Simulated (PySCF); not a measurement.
**H3Si: levels of theory**

Aim: for H3Si, compare levels of theory; the runs are relaxation and vibrations and intensities.

Program: PySCF 2.14.0. Level of theory: relaxation, HF, aug-cc-pvtz, and further levels as typed in the inputs. These are calculated values, not measurements.

### Step 1. The starting structure

Bond lengths: Si1–H2 1.448 Å, Si1–H3 1.474 Å, Si1–H4 1.463 Å. Angles: H2–Si1–H3 119.6°, H2–Si1–H4 121.5°, H3–Si1–H4 118.9°.

As a file:

```xyz
4

Si    0.0098   -0.0110   -0.0118
H     1.4579    0.0149    0.0024
H    -0.7402    1.2572    0.0063
H    -0.7316   -1.2720   -0.0023
```

### Step 2. Relaxation: H3Si, charge +1

File run.py:

```python
from pyscf import gto, scf
from pyscf.geomopt.geometric_solver import optimize
mol = gto.M(atom="mol.xyz", basis="aug-cc-pvtz", charge=1, verbose=4)
mf = scf.RHF(mol).run(conv_tol=1e-9)
m = optimize(mf, maxsteps=60)
print("optimised structure (A):")
for k in range(m.natm): print(m.atom_symbol(k), *(f"{x:.8f}" for x in m.atom_coords(unit="A")[k]))
```

Run with:

```bash
$ python run.py
```

The program printed:

```text
[INPUT] num. atoms = 4
[INPUT] num. electrons = 16
[INPUT] charge = 1
[INPUT] spin (= nelec alpha-beta = 2S) = 0
[INPUT] symmetry False subgroup None
[INPUT] Mole.unit = angstrom
[INPUT] Symbol           X                Y                Z      unit          X                Y                Z       unit  Magmom
[INPUT]  1 Si     0.009824000000  -0.011011000000  -0.011850000000 AA    0.018564669448  -0.020807774358  -0.022393254576 Bohr   0.0
[INPUT]  2 H      1.457944000000   0.014861000000   0.002367000000 AA    2.755114864953   0.028083219937   0.004472981737 Bohr   0.0
[INPUT]  3 H     -0.740238000000   1.257230000000   0.006252000000 AA   -1.398847086996   2.375820375587   0.011814567731 Bohr   0.0
[INPUT]  4 H     -0.731605000000  -1.272048000000  -0.002300000000 AA   -1.382533081362  -2.403822337301  -0.004346370086 Bohr   0.0

nuclear repulsion = 15.8339625770815
number of shells = 40
number of NR pGTOs = 150
number of NR cGTOs = 119
basis = aug-cc-pvtz
ecp = {}

******** <class 'pyscf.scf.hf.RHF'> ********
method = RHF
initial guess = minao
damping factor = 0
level_shift factor = 0
DIIS = <class 'pyscf.scf.diis.CDIIS'>
diis_start_cycle = 1
diis_space = 8
diis_damp = 0
SCF conv_tol = 1e-09
SCF conv_tol_grad = None
SCF max_cycles = 50
direct_scf = True
direct_scf_tol = 1e-13
Set gradient conv threshold to 3.16228e-05
Initial guess from minao.
init E= -290.307166103186
  HOMO = -0.41517813738866  LUMO = -0.0854825000716968  gap/eV = 8.97148
cycle= 1 E= -290.31662139101  delta_E= -0.00946  |g|= 0.299  |ddm|= 0.992
  HOMO = -0.809205722536506  LUMO = -0.293115841186827  gap/eV = 14.04352
cycle= 2 E= -290.360474082919  delta_E= -0.0439  |g|= 0.0683  |ddm|= 0.287
  HOMO = -0.775139285957133  LUMO = -0.247025155127251  gap/eV = 14.37072
cycle= 3 E= -290.362040995669  delta_E= -0.00157  |g|= 0.0169  |ddm|= 0.0725
  HOMO = -0.772938805624209  LUMO = -0.244081349136917  gap/eV = 14.39094
cycle= 4 E= -290.362164440614  delta_E= -0.000123  |g|= 0.00269  |ddm|= 0.0234
  HOMO = -0.773561706955935  LUMO = -0.244801790565575  gap/eV = 14.38829
cycle= 5 E= -290.362169060186  delta_E= -4.62e-06  |g|= 0.000359  |ddm|= 0.00416
  HOMO = -0.773654528224886  LUMO = -0.244875574204571  gap/eV = 14.38881
cycle= 6 E= -290.362169148795  delta_E= -8.86e-08  |g|= 5.38e-05  |ddm|= 0.000619
  HOMO = -0.773658222362724  LUMO = -0.244880438186929  gap/eV = 14.38878
cycle= 7 E= -290.362169151213  delta_E= -2.42e-09  |g|= 6.03e-06  |ddm|= 9.16e-05
  HOMO = -0.773657546906294  LUMO = -0.244880439666093  gap/eV = 14.38876
cycle= 8 E= -290.362169151244  delta_E= -3.08e-11  |g|= 4.61e-07  |ddm|= 1.08e-05
  HOMO = -0.773657471899081  LUMO = -0.244880364237921  gap/eV = 14.38876
Extra cycle  E= -290.362169151243  delta_E= 3.41e-13  |g|= 1.25e-07  |ddm|= 1.71e-06
converged SCF energy = -290.362169151243
Create scanner for <class 'pyscf.grad.rhf.Gradients'>
Create scanner for <class 'pyscf.scf.hf.RHF'>

Geometry optimization cycle 1
Cartesian coordinates (Angstrom)
 Atom        New coordinates             dX        dY        dZ
  Si   0.009824  -0.011011  -0.011850    0.000000  0.000000  0.000000
   H   1.457944   0.014861   0.002367    0.000000  0.000000  0.000000
   H  -0.740238   1.257230   0.006252    0.000000  0.000000 -0.000000
   H  -0.731605  -1.272048  -0.002300    0.000000  0.000000  0.000000

WARN: Mole.unit (angstrom) is changed to Bohr

New geometry
   1 Si     0.009824000000  -0.011011000000  -0.011850000000 AA    0.018564669448  -0.020807774358  -0.022393254576 Bohr
   2 H      1.457944000000   0.014861000000   0.002367000000 AA    2.755114864953   0.028083219937   0.004472981737 Bohr
   3 H     -0.740238000000   1.257230000000   0.006252000000 AA   -1.398847086996   2.375820375587   0.011814567731 Bohr
   4 H     -0.731605000000  -1.272048000000  -0.002300000000 AA   -1.382533081362  -2.403822337301  -0.004346370086 Bohr

******** <class 'pyscf.scf.hf.RHF_Scanner'> ********
method = RHF_Scanner
initial guess = minao
damping factor = 0
level_shift factor = 0
DIIS = <class 'pyscf.scf.diis.CDIIS'>
diis_start_cycle = 1
diis_space = 8
diis_damp = 0
SCF conv_tol = 1e-09
SCF conv_tol_grad = None
SCF max_cycles = 50
direct_scf = True
direct_scf_tol = 1e-13
Set gradient conv threshold to 3.16228e-05
init E= -290.362169151243
  HOMO = -0.773657457774946  LUMO = -0.244880357562207  gap/eV = 14.38876
cycle= 1 E= -290.362169151244  delta_E= -1.14e-12  |g|= 3.96e-08  |ddm|= 4.11e-07
  HOMO = -0.773657453649699  LUMO = -0.244880355550691  gap/eV = 14.38876
Extra cycle  E= -290.362169151245  delta_E= -5.68e-13  |g|= 1.44e-08  |ddm|= 1.01e-07
converged SCF energy = -290.362169151245

******** <class 'pyscf.grad.rhf.Gradients_Scanner'> for <class 'pyscf.scf.hf.RHF_Scanner'> ********
unit = Eh/Bohr
--------------- RHF_Scanner gradients ---------------
         x                y                z
0 Si     0.0097265973    -0.0051319560    -0.0022773728
1 H    -0.0044009751     0.0010113461     0.0007098502
2 H    -0.0032556034     0.0048409808     0.0008118785
3 H    -0.0020700188    -0.0007203708     0.0007556441
----------------------------------------------
cycle 1: E = -290.362169151  dE = -290.362  norm(grad) = 0.0136782

Geometry optimization cycle 2
Cartesian coordinates (Angstrom)
 Atom        New coordinates             dX        dY        dZ
  Si   0.001965  -0.003124   0.026342   -0.007859  0.007887  0.038192
   H   1.461827   0.008695  -0.010577    0.003883 -0.006166 -0.012944
   H  -0.741292   1.248996  -0.006273   -0.001054 -0.008234 -0.012525
   H  -0.726574  -1.265536  -0.015024    0.005031  0.006512 -0.012724
New geometry
   1 Si     0.001964977333  -0.003123505262   0.026341797474 AA    0.003713269001  -0.005902569494   0.049778782854 Bohr
   2 H      1.461826543599   0.008695405358  -0.010576549300 AA    2.762451809021   0.016431934670  -0.019986781519 Bohr
   3 H     -0.741292344881   1.248996155557  -0.006272745675 AA   -1.400839510061   2.360260664637  -0.011853771374 Bohr
   4 H     -0.726574176051  -1.265536055653  -0.015023502499 AA   -1.373026201918  -2.391516545947  -0.028390305155 Bohr

******** <class 'pyscf.scf.hf.RHF_Scanner'> ********
method = RHF_Scanner
initial guess = minao
damping factor = 0
level_shift factor = 0
DIIS = <class 'pyscf.scf.diis.CDIIS'>
diis_start_cycle = 1
diis_space = 8
diis_damp = 0
SCF conv_tol = 1e-09
SCF conv_tol_grad = None
SCF max_cycles = 50
direct_scf = True
direct_scf_tol = 1e-13
Set gradient conv threshold to 3.16228e-05
init E= -290.365066700114
  HOMO = -0.776637845108854  LUMO = -0.244403962223347  gap/eV = 14.48282
cycle= 1 E= -290.362143978658  delta_E= 0.00292  |g|= 0.00595  |ddm|= 0.02
  HOMO = -0.777736269181352  LUMO = -0.245282183114321  gap/eV = 14.48881
cycle= 2 E= -290.362154441393  delta_E= -1.05e-05  |g|= 0.00105  |ddm|= 0.00664
  HOMO = -0.777405663477214  LUMO = -0.245201137797899  gap/eV = 14.48202
cycle= 3 E= -290.362154794347  delta_E= -3.53e-07  |g|= 0.000155  |ddm|= 0.00122
  HOMO = -0.777426892624757  LUMO = -0.245205969751324  gap/eV = 14.48247
cycle= 4 E= -290.362154807706  delta_E= -1.34e-08  |g|= 2.63e-05  |ddm|= 0.000226
  HOMO = -0.777428760722474  LUMO = -0.24520534313827  gap/eV = 14.48254
cycle= 5 E= -290.362154808348  delta_E= -6.42e-10  |g|= 5.86e-06  |ddm|= 4.97e-05
  HOMO = -0.777428925745263  LUMO = -0.245205568544741  gap/eV = 14.48254
Extra cycle  E= -290.362154808385  delta_E= -3.72e-11  |g|= 2.83e-06  |ddm|= 6.87e-06
converged SCF energy = -290.362154808385

******** <class 'pyscf.grad.rhf.Gradients_Scanner'> for <class 'pyscf.scf.hf.RHF_Scanner'> ********
unit = Eh/Bohr
--------------- RHF_Scanner gradients ---------------
         x                y                z
0 Si    -0.0002908206     0.0004003277     0.0059480727
1 H     0.0006042082     0.0001365836    -0.0019978433
2 H     0.0000817601    -0.0012035667    -0.0019708419
3 H    -0.0003951478     0.0006666554    -0.0019793874
----------------------------------------------
cycle 2: E = -290.362154808  dE = 1.43429e-05  norm(grad) = 0.00706099

Geometry optimization cycle 3
Cartesian coordinates (Angstrom)
 Atom        New coordinates             dX        dY        dZ
  Si   0.000766  -0.001450   0.005733   -0.001199  0.001673 -0.020609
   H   1.461816   0.006429  -0.003567   -0.000010 -0.002267  0.007009
   H  -0.742166   1.250249   0.000428   -0.000873  0.001253  0.006701
   H  -0.724491  -1.266196  -0.008125    0.002083 -0.000660  0.006899
New geometry
   1 Si     0.000765893801  -0.001450062842   0.005732824417 AA    0.001447329524  -0.002740221636   0.010833468068 Bohr
   2 H      1.461816201107   0.006428620449  -0.003567173355 AA    2.762432264544   0.012148332008  -0.006740980680 Bohr
   3 H     -0.742165652934   1.250249223989   0.000428018191 AA   -1.402489823104   2.362628620789   0.000808837157 Bohr
   4 H     -0.724491441973  -1.266195781596  -0.008124669252 AA   -1.369090404921  -2.392763247296  -0.015353399740 Bohr

******** <class 'pyscf.scf.hf.RHF_Scanner'> ********
method = RHF_Scanner
initial guess = minao
damping factor = 0
level_shift factor = 0
DIIS = <class 'pyscf.scf.diis.CDIIS'>
diis_start_cycle = 1
diis_space = 8
diis_damp = 0
SCF conv_tol = 1e-09
SCF conv_tol_grad = None
SCF max_cycles = 50
direct_scf = True
direct_scf_tol = 1e-13
Set gradient conv threshold to 3.16228e-05
init E= -290.362808036232
  HOMO = -0.777439227183477  LUMO = -0.244745403886443  gap/eV = 14.49534
cycle= 1 E= -290.362349323765  delta_E= 0.000459  |g|= 0.00242  |ddm|= 0.00835
  HOMO = -0.777644587379949  LUMO = -0.244897226823009  gap/eV = 14.49679
cycle= 2 E= -290.362350349322  delta_E= -1.03e-06  |g|= 0.000452  |ddm|= 0.00243
  HOMO = -0.777627950718274  LUMO = -0.244878242680524  gap/eV = 14.49686
cycle= 3 E= -290.362350398586  delta_E= -4.93e-08  |g|= 3.44e-05  |ddm|= 0.000518
  HOMO = -0.777629269801074  LUMO = -0.244880804672416  gap/eV = 14.49682
cycle= 4 E= -290.362350399347  delta_E= -7.61e-10  |g|= 7.1e-06  |ddm|= 4.55e-05
  HOMO = -0.777628902304552  LUMO = -0.244880390648223  gap/eV = 14.49683
Extra cycle  E= -290.36235039938  delta_E= -3.35e-11  |g|= 2.57e-06  |ddm|= 7.33e-06
converged SCF energy = -290.36235039938

******** <class 'pyscf.grad.rhf.Gradients_Scanner'> for <class 'pyscf.scf.hf.RHF_Scanner'> ********
unit = Eh/Bohr
--------------- RHF_Scanner gradients ---------------
         x                y                z
0 Si    -0.0010339432     0.0010598534     0.0015285022
1 H     0.0009606007    -0.0001306539    -0.0005145743
2 H     0.0002360053    -0.0014540183    -0.0005074211
3 H    -0.0001626629     0.0005248189    -0.0005065067
----------------------------------------------
cycle 3: E = -290.362350399  dE = -0.000195591  norm(grad) = 0.0029528

Geometry optimization cycle 4
Cartesian coordinates (Angstrom)
 Atom        New coordinates             dX        dY        dZ
  Si  -0.000821  -0.005832  -0.002521   -0.001587 -0.004381 -0.008254
   H   1.456581   0.011384  -0.000749   -0.005236  0.004956  0.002818
   H  -0.735727   1.256863   0.003162    0.006439  0.006613  0.002734
   H  -0.724108  -1.273383  -0.005423    0.000384 -0.007188  0.002702
New geometry
   1 Si    -0.000820985816  -0.005831509098  -0.002521476651 AA   -0.001551438345  -0.011019955088  -0.004764900300 Bohr
   2 H      1.456580666425   0.011384387902  -0.000748777095 AA    2.752538537880   0.021513375230  -0.001414983639 Bohr
   3 H     -0.735726749120   1.256862586179   0.003162028905 AA   -1.390322058354   2.375126064092   0.005975368628 Bohr
   4 H     -0.724107931489  -1.273383464982  -0.005422775158 AA   -1.368365675139  -2.406346000366  -0.010247559884 Bohr

******** <class 'pyscf.scf.hf.RHF_Scanner'> ********
method = RHF_Scanner
initial guess = minao
damping factor = 0
level_shift factor = 0
DIIS = <class 'pyscf.scf.diis.CDIIS'>
diis_start_cycle = 1
diis_space = 8
diis_damp = 0
SCF conv_tol = 1e-09
SCF conv_tol_grad = None
SCF max_cycles = 50
direct_scf = True
direct_scf_tol = 1e-13
Set gradient conv threshold to 3.16228e-05
init E= -290.361031484383
  HOMO = -0.77730115972796  LUMO = -0.245190749485893  gap/eV = 14.47946
cycle= 1 E= -290.362367671317  delta_E= -0.00134  |g|= 0.00163  |ddm|= 0.0117
  HOMO = -0.776986604585118  LUMO = -0.244812498628067  gap/eV = 14.48120
cycle= 2 E= -290.362368546165  delta_E= -8.75e-07  |g|= 0.000301  |ddm|= 0.0023
  HOMO = -0.777087583203678  LUMO = -0.244849509906128  gap/eV = 14.48294
cycle= 3 E= -290.362368577783  delta_E= -3.16e-08  |g|= 4.39e-05  |ddm|= 0.000443
  HOMO = -0.777079257669246  LUMO = -0.244847574729458  gap/eV = 14.48276
cycle= 4 E= -290.362368578863  delta_E= -1.08e-09  |g|= 7.28e-06  |ddm|= 6.56e-05
  HOMO = -0.777078589134979  LUMO = -0.244847844734151  gap/eV = 14.48274
cycle= 5 E= -290.362368578899  delta_E= -3.59e-11  |g|= 1.4e-06  |ddm|= 1.32e-05
  HOMO = -0.777078458815098  LUMO = -0.244847745388429  gap/eV = 14.48274
Extra cycle  E= -290.362368578897  delta_E= 1.31e-12  |g|= 4.44e-07  |ddm|= 1.84e-06
converged SCF energy = -290.362368578897

******** <class 'pyscf.grad.rhf.Gradients_Scanner'> for <class 'pyscf.scf.hf.RHF_Scanner'> ********
unit = Eh/Bohr
--------------- RHF_Scanner gradients ---------------
         x                y                z
0 Si     0.0009847617    -0.0012773187    -0.0002470661
1 H    -0.0005681560     0.0004970625     0.0000819473
2 H    -0.0001457954     0.0009211722     0.0000847514
3 H    -0.0002708103    -0.0001409160     0.0000803675
----------------------------------------------
cycle 4: E = -290.362368579  dE = -1.81795e-05  norm(grad) = 0.00205319

Geometry optimization cycle 5
Cartesian coordinates (Angstrom)
 Atom        New coordinates             dX        dY        dZ
  Si  -0.000573  -0.002659  -0.001701    0.000248  0.003173  0.000821
   H   1.458180   0.006944  -0.001041    0.001600 -0.004440 -0.000292
   H  -0.739573   1.255276   0.002876   -0.003846 -0.001587 -0.000286
   H  -0.722109  -1.270529  -0.005665    0.001999  0.002854 -0.000242
New geometry
   1 Si    -0.000572788328  -0.002658588492  -0.001700855093 AA   -0.001082413067  -0.005024004128  -0.003214150303 Bohr
   2 H      1.458180252904   0.006943953879  -0.001041141179 AA    2.755561318238   0.013122171053  -0.001967471685 Bohr
   3 H     -0.739573099873   1.255275698413   0.002876012295 AA   -1.397590607855   2.372127280824   0.005434875568 Bohr
   4 H     -0.722109364704  -1.270529063799  -0.005665016023 AA   -1.364588931275  -2.400951963880  -0.010705328775 Bohr

******** <class 'pyscf.scf.hf.RHF_Scanner'> ********
method = RHF_Scanner
initial guess = minao
damping factor = 0
level_shift factor = 0
DIIS = <class 'pyscf.scf.diis.CDIIS'>
diis_start_cycle = 1
diis_space = 8
diis_damp = 0
SCF conv_tol = 1e-09
SCF conv_tol_grad = None
SCF max_cycles = 50
direct_scf = True
direct_scf_tol = 1e-13
Set gradient conv threshold to 3.16228e-05
init E= -290.362910899173
  HOMO = -0.777542120852672  LUMO = -0.244718849597656  gap/eV = 14.49886
cycle= 1 E= -290.362376617204  delta_E= 0.000534  |g|= 0.000689  |ddm|= 0.00654
  HOMO = -0.777814147037503  LUMO = -0.244865772778129  gap/eV = 14.50226
cycle= 2 E= -290.362376789663  delta_E= -1.72e-07  |g|= 0.000122  |ddm|= 0.00109
  HOMO = -0.777777837912943  LUMO = -0.244851011553244  gap/eV = 14.50168
cycle= 3 E= -290.362376796736  delta_E= -7.07e-09  |g|= 2.37e-05  |ddm|= 0.000194
  HOMO = -0.777777950487066  LUMO = -0.2448514658509  gap/eV = 14.50167
cycle= 4 E= -290.362376797094  delta_E= -3.58e-10  |g|= 3.21e-06  |ddm|= 3.85e-05
  HOMO = -0.777777943866249  LUMO = -0.24485138417053  gap/eV = 14.50167
Extra cycle  E= -290.362376797099  delta_E= -4.72e-12  |g|= 1.04e-06  |ddm|= 5.25e-06
converged SCF energy = -290.362376797099

******** <class 'pyscf.grad.rhf.Gradients_Scanner'> for <class 'pyscf.scf.hf.RHF_Scanner'> ********
unit = Eh/Bohr
--------------- RHF_Scanner gradients ---------------
         x                y                z
0 Si     0.0001501694    -0.0000204792    -0.0000684951
1 H    -0.0000181242    -0.0000207967     0.0000227184
2 H    -0.0000900006     0.0000001392     0.0000228101
3 H    -0.0000420446     0.0000411367     0.0000229666
----------------------------------------------
cycle 5: E = -290.362376797  dE = -8.2182e-06  norm(grad) = 0.00020383

Geometry optimization cycle 6
Cartesian coordinates (Angstrom)
 Atom        New coordinates             dX        dY        dZ
  Si  -0.000996  -0.002819  -0.001418   -0.000423 -0.000160  0.000283
   H   1.457895   0.007363  -0.001133   -0.000285  0.000419 -0.000092
   H  -0.738903   1.255445   0.002784    0.000670  0.000170 -0.000092
   H  -0.722071  -1.270957  -0.005764    0.000038 -0.000428 -0.000099
New geometry
   1 Si    -0.000996178523  -0.002818926110  -0.001417812373 AA   -0.001882504579  -0.005326998314  -0.002679277080 Bohr
   2 H      1.457895061150   0.007362762043  -0.001132985898 AA    2.755022383929   0.013913603781  -0.002141033050 Bohr
   3 H     -0.738902601907   1.255445339787   0.002783677104 AA   -1.396323550332   2.372447856558   0.005260387346 Bohr
   4 H     -0.722071280721  -1.270957175719  -0.005763878834 AA   -1.364516962976  -2.401760978159  -0.010892152411 Bohr

******** <class 'pyscf.scf.hf.RHF_Scanner'> ********
method = RHF_Scanner
initial guess = minao
damping factor = 0
level_shift factor = 0
DIIS = <class 'pyscf.scf.diis.CDIIS'>
diis_start_cycle = 1
diis_space = 8
diis_damp = 0
SCF conv_tol = 1e-09
SCF conv_tol_grad = None
SCF max_cycles = 50
direct_scf = True
direct_scf_tol = 1e-13
Set gradient conv threshold to 3.16228e-05
init E= -290.36242645911
  HOMO = -0.777841609048906  LUMO = -0.244839316978029  gap/eV = 14.50373
cycle= 1 E= -290.362376935161  delta_E= 4.95e-05  |g|= 9.9e-05  |ddm|= 0.000901
  HOMO = -0.777871686749343  LUMO = -0.244853089761859  gap/eV = 14.50417
cycle= 2 E= -290.362376938488  delta_E= -3.33e-09  |g|= 1.74e-05  |ddm|= 0.00015
  HOMO = -0.777869632921937  LUMO = -0.244851717647713  gap/eV = 14.50416
cycle= 3 E= -290.362376938629  delta_E= -1.41e-10  |g|= 3.29e-06  |ddm|= 2.67e-05
  HOMO = -0.777869518218137  LUMO = -0.244851778004852  gap/eV = 14.50415
Extra cycle  E= -290.362376938635  delta_E= -5.34e-12  |g|= 1.03e-06  |ddm|= 4.09e-06
converged SCF energy = -290.362376938635

******** <class 'pyscf.grad.rhf.Gradients_Scanner'> for <class 'pyscf.scf.hf.RHF_Scanner'> ********
unit = Eh/Bohr
--------------- RHF_Scanner gradients ---------------
         x                y                z
0 Si    -0.0000561969     0.0000195694    -0.0000074067
1 H     0.0000371808     0.0000201036     0.0000025654
2 H     0.0000327121    -0.0000578450     0.0000023008
3 H    -0.0000136961     0.0000181720     0.0000025406
----------------------------------------------
cycle 6: E = -290.362376939  dE = -1.41536e-07  norm(grad) = 0.00010166
optimised structure (A):
Si -0.00099618 -0.00281893 -0.00141781
H 1.45789506 0.00736276 -0.00113299
H -0.73890260 1.25544534 0.00278368
H -0.72207128 -1.27095718 -0.00576388
```

Run time: 47 s. Hardware: 1 thread of Intel Xeon at 2.30GHz, shared host.

(Part 1 of 3 ends here.)
